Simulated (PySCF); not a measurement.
Lewis adducts of B(CH3)3. Gas-phase values, no solvent. One relaxed conformer stands for each flexible species; it need not be the lowest. Strings in code marks are SMILES.

All values below come from M06-2X/def2-TZVP // B3LYP-D3(BJ)/def2-SVP (PySCF). All candidates: neutral, multiplicity 1. Excitations are Tamm–Dancoff values on a coarser integration grid. The basis has no diffuse functions, so Rydberg states are missing or too high.

| Property | Result |
|---|---|
| HOMO–LUMO gap | 9.24 eV |
| S1 excitation (TDA) | 6.42 eV |
| HOMO | -7.45 eV |

Question: Say which member has these values.
(A) `CN(C)C`
(B) `C#N`
(C) [B(CH3)3(N(CH3)3)]
(D) [B(CH3)3(S(CH3)2)]

Answer: A, `CN(C)C`. The others give [B(CH3)3(S(CH3)2)]: 9.73 eV, 6.13 eV, -8.51 eV; `C#N`: 13.13 eV, 7.16 eV, -11.77 eV; [B(CH3)3(N(CH3)3)]: 9.88 eV, 7.64 eV, -8.55 eV
